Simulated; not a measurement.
Nudged elastic band run: CH₆BCl

Input file:

```yaml
crystal:
  periodic: [false, false, false]
  atoms:
    - { symbol: B, position_ang: [0.179936, -0.724247, -0.059829] }
    - { symbol: Cl, position_ang: [-0.01647, -0.237737, 1.626252] }
    - { symbol: C, position_ang: [1.504679, -0.475975, -0.83769] }
    - { symbol: H, position_ang: [1.816833, -1.394587, -1.367063] }
    - { symbol: H, position_ang: [1.293846, 0.258274, -1.640705] }
    - { symbol: H, position_ang: [2.339049, -0.097455, -0.229603] }
    - { symbol: H, position_ang: [-0.782408, -1.239128, -0.570083] }
    - { symbol: H, position_ang: [-0.408293, 3.664798, 1.330618] }
    - { symbol: H, position_ang: [-0.326274, 2.916156, 1.443604] }
basis:
  gaussian: { orbitals: def2-SVP }
hamiltonian:
  xc: b3lyp
neb:
  order_check: false
  images: 5
  f_tol: 0.03
  max_iterations: 60
  final_atoms:
    - { symbol: B, position_ang: [0.05358655, 0.45275952, -0.47673132] }
    - { symbol: Cl, position_ang: [0.06815169, 0.31879432, 2.47610487] }
    - { symbol: C, position_ang: [1.44338016, -0.16560965, -0.82771818] }
    - { symbol: H, position_ang: [1.53622238, -1.24354384, -0.6241429] }
    - { symbol: H, position_ang: [1.51295048, -0.05365084, -1.93253803] }
    - { symbol: H, position_ang: [2.3096034, 0.37185453, -0.41217247] }
    - { symbol: H, position_ang: [-0.95714679, -0.20779576, -0.53044171] }
    - { symbol: H, position_ang: [-0.06429643, 1.64845813, -0.31866663] }
    - { symbol: H, position_ang: [-0.30155344, 1.54883258, 2.34180737] }
  initial_path:
    images:
      - { positions_ang: [[0.179936, -0.724247, -0.059829], [-0.01647, -0.237737, 1.626252], [1.504679, -0.475975, -0.83769], [1.816833, -1.394587, -1.367063], [1.293846, 0.258274, -1.640705], [2.339049, -0.097455, -0.229603], [-0.782408, -1.239128, -0.570083], [-0.408293, 3.664798, 1.330618], [-0.326274, 2.916156, 1.443604]] }
      - { positions_ang: [[0.12262078, -0.4857332, -0.02581068], [-0.01334965, -0.05146673, 1.82664473], [1.4692934, -0.34725285, -0.80679462], [1.79699045, -1.30978612, -1.16342162], [1.28092576, 0.25974539, -1.68969752], [2.27580104, 0.11890564, -0.23243631], [-0.86095446, -0.86807125, -0.56302874], [-0.26101028, 2.92962709, 0.98574269], [-0.20941903, 2.42413103, 1.36430307]] }
      - { positions_ang: [[0.06530555, -0.24721941, 0.00820763], [-0.0102293, 0.13480354, 2.02703745], [1.43390781, -0.2185307, -0.77589923], [1.77714789, -1.22498524, -0.95978025], [1.26800552, 0.26121677, -1.73869005], [2.21255309, 0.33526628, -0.23526961], [-0.93950093, -0.49701449, -0.55597448], [-0.11372756, 2.19445618, 0.64086738], [-0.09256407, 1.93210607, 1.28500214]] }
      - { positions_ang: [[0.00799033, -0.00870561, 0.04222595], [-0.00710895, 0.32107382, 2.22743018], [1.39852221, -0.08980856, -0.74500385], [1.75730534, -1.14018436, -0.75613887], [1.25508527, 0.26268816, -1.78768257], [2.14930513, 0.55162692, -0.23810292], [-1.01804739, -0.12595774, -0.54892021], [0.03355516, 1.45928527, 0.29599207], [0.0242909, 1.4400811, 1.20570121]] }
      - { positions_ang: [[0.02318907, 0.1451161, -0.13075981], [0.01797793, 0.32031398, 2.31032175], [1.41347486, -0.11507559, -0.77257529], [1.68361102, -1.17463752, -0.71214021], [1.34104034, 0.15724183, -1.83596772], [2.20273788, 0.49170279, -0.2961261], [-0.99774719, -0.15323708, -0.54276071], [0.00093796, 1.52234289, 0.09110584], [-0.08432388, 1.47633159, 1.58440326]] }
      - { positions_ang: [[0.03838781, 0.29893781, -0.30374556], [0.04306481, 0.31955415, 2.39321331], [1.42842751, -0.14034262, -0.80014674], [1.6099167, -1.20909068, -0.66814156], [1.42699541, 0.05179549, -1.88425288], [2.25617064, 0.43177866, -0.35414928], [-0.97744699, -0.18051642, -0.53660121], [-0.03167924, 1.58540051, -0.11378039], [-0.19293866, 1.51258209, 1.96310532]] }
      - { positions_ang: [[0.05358655, 0.45275952, -0.47673132], [0.06815169, 0.31879432, 2.47610487], [1.44338016, -0.16560965, -0.82771818], [1.53622238, -1.24354384, -0.6241429], [1.51295048, -0.05365084, -1.93253803], [2.3096034, 0.37185453, -0.41217247], [-0.95714679, -0.20779576, -0.53044171], [-0.06429643, 1.64845813, -0.31866663], [-0.30155344, 1.54883258, 2.34180737]] }
```

Launched with:

```bash
$ dft run input.yaml --threads 1 --pin off --max-ram 2048MiB --backend cpu --events-out ev --progress --plain --runs-dir out
```

Output, in part (warnings, iteration lines, the closing report on the highest movable image, with atoms numbered from 0):

```
NEB end point (image 0): max|allowed force component| = 2.436e-2 eV/Å (the criterion of neb.relax_end_points is 1.000e-2)
NEB end point (image 6): max|allowed force component| = 1.522e-2 eV/Å (the criterion of neb.relax_end_points is 1.000e-2)
NEB iter   1: max|band force component| = 5.628e0 eV/Å  barrier→ = 2.5018 eV  barrier← = 1.6719 eV  Δτ_max = 0.2000 Å  (169 SCF iters)
NEB iter   2: max|band force component| = 2.186e0 eV/Å  barrier→ = 1.9104 eV  barrier← = 1.0805 eV  Δτ_max = 0.2000 Å  (136 SCF iters)
NEB iter   3: max|band force component| = 1.617e0 eV/Å  barrier→ = 1.3247 eV  barrier← = 0.4948 eV  Δτ_max = 0.2000 Å  (137 SCF iters)
NEB iter   4: max|band force component| = 2.183e0 eV/Å  barrier→ = 1.4915 eV  barrier← = 0.6616 eV  Δτ_max = 0.0998 Å  (140 SCF iters)
NEB iter   5: max|band force component| = 1.320e0 eV/Å  barrier→ = 1.5137 eV  barrier← = 0.6837 eV  Δτ_max = 0.1002 Å  (138 SCF iters)
NEB iter   6: max|band force component| = 7.367e-1 eV/Å  barrier→ = 1.3990 eV  barrier← = 0.5691 eV  Δτ_max = 0.0994 Å  (138 SCF iters)
NEB iter   7: max|band force component| = 5.831e-1 eV/Å  barrier→ = 1.3370 eV  barrier← = 0.5071 eV  Δτ_max = 0.0560 Å  (139 SCF iters)
NEB iter   8: max|band force component| = 2.997e-1 eV/Å  barrier→ = 1.3074 eV  barrier← = 0.4775 eV  CI = image 4  Δτ_max = 0.0941 Å  (131 SCF iters)
NEB iter   9: max|band force component| = 1.268e-1 eV/Å  barrier→ = 1.2882 eV  barrier← = 0.4583 eV  CI = image 4  Δτ_max = 0.0471 Å  (124 SCF iters)
NEB iter  10: max|band force component| = 1.352e-1 eV/Å  barrier→ = 1.2788 eV  barrier← = 0.4489 eV  CI = image 4  Δτ_max = 0.0474 Å  (131 SCF iters)
NEB iter  11: max|band force component| = 2.936e-1 eV/Å  barrier→ = 1.2693 eV  barrier← = 0.4394 eV  CI = image 4  Δτ_max = 0.0236 Å  (132 SCF iters)
NEB iter  12: max|band force component| = 2.469e-1 eV/Å  barrier→ = 1.2646 eV  barrier← = 0.4347 eV  CI = image 4  Δτ_max = 0.0236 Å  (135 SCF iters)
NEB iter  13: max|band force component| = 9.976e-2 eV/Å  barrier→ = 1.2601 eV  barrier← = 0.4302 eV  CI = image 4  Δτ_max = 0.0472 Å  (132 SCF iters)
NEB iter  14: max|band force component| = 9.822e-2 eV/Å  barrier→ = 1.2521 eV  barrier← = 0.4222 eV  CI = image 4  Δτ_max = 0.0472 Å  (132 SCF iters)
NEB iter  15: max|band force component| = 5.839e-2 eV/Å  barrier→ = 1.2457 eV  barrier← = 0.4158 eV  CI = image 4  Δτ_max = 0.0472 Å  (131 SCF iters)
NEB iter  16: max|band force component| = 7.496e-2 eV/Å  barrier→ = 1.2411 eV  barrier← = 0.4112 eV  CI = image 4  Δτ_max = 0.0236 Å  (131 SCF iters)
NEB iter  17: max|band force component| = 5.490e-2 eV/Å  barrier→ = 1.2394 eV  barrier← = 0.4095 eV  CI = image 4  Δτ_max = 0.0236 Å  (132 SCF iters)
NEB iter  18: max|band force component| = 6.285e-2 eV/Å  barrier→ = 1.2383 eV  barrier← = 0.4084 eV  CI = image 4  Δτ_max = 0.0118 Å  (128 SCF iters)
NEB iter  19: max|band force component| = 3.412e-2 eV/Å  barrier→ = 1.2379 eV  barrier← = 0.4079 eV  CI = image 4  Δτ_max = 0.0118 Å  (107 SCF iters)
NEB iter  20: max|band force component| = 3.167e-2 eV/Å  barrier→ = 1.2376 eV  barrier← = 0.4076 eV  CI = image 4  Δτ_max = 0.0118 Å  (111 SCF iters)
NEB iter  21: max|band force component| = 1.386e-2 eV/Å  barrier→ = 1.2374 eV  barrier← = 0.4075 eV  CI = image 4  Δτ_max = 0.0000 Å  (234 SCF iters)
Total energy: -14328.35583785 eV, -526.5573649325 hartree
Atom 0 at     0.026526     0.329402    -0.049289 Å, force     0.002159    -0.006366     0.000212 eV/Å
Atom 1 at     0.129612     0.139083     2.135654 Å, force    -0.000119     0.001023    -0.004572 eV/Å
Atom 2 at     1.415245    -0.043951    -0.678754 Å, force    -0.012044     0.011420     0.000935 eV/Å
Atom 3 at     1.601043    -1.128429    -0.612835 Å, force     0.001616    -0.001499     0.003188 eV/Å
Atom 4 at     1.395378     0.212608    -1.754129 Å, force     0.003504    -0.003518    -0.000523 eV/Å
Atom 5 at     2.268176     0.482656    -0.224433 Å, force     0.004945    -0.001376    -0.002071 eV/Å
Atom 6 at    -1.027569    -0.177079    -0.317056 Å, force    -0.001164     0.001503    -0.000870 eV/Å
Atom 7 at    -0.150471     1.604983     0.083733 Å, force     0.000190     0.000376     0.001396 eV/Å
Atom 8 at    -0.057042     1.250826     1.112611 Å, force     0.000913    -0.001564     0.002303 eV/Å
Dipole moment:     0.061619     0.205331    -0.156772 e Å
```

The run converged. A vibrational analysis at the climbing image gives one clearly imaginary mode, 731i cm⁻¹: a first-order saddle point. The orbitals stay closed-shell, which can raise the energy where a bond breaks towards radicals; this wasn't checked here.

Final band (atoms are numbered from 1 in the order of the input):

```tsv
image	path coordinate (Å)	energy (kJ/mol)	B1–Cl2 (Å)	H8–H9 (Å)	B1–H8 (Å)
0	0.00	0.0	1.77	0.76	4.64
1	1.06	0.7	1.77	0.76	3.93
2	2.12	2.8	1.77	0.76	3.06
3	3.18	25.0	1.80	0.76	2.14
4	4.24	119.4	2.20	1.09	1.29
5	5.08	83.1	2.90	1.80	1.22
6	5.92	80.1	2.96	2.67	1.21
```

Run time: 3.9 min on 1 thread of Arm Neoverse V2 (shared host), peak memory 0.16 GiB.
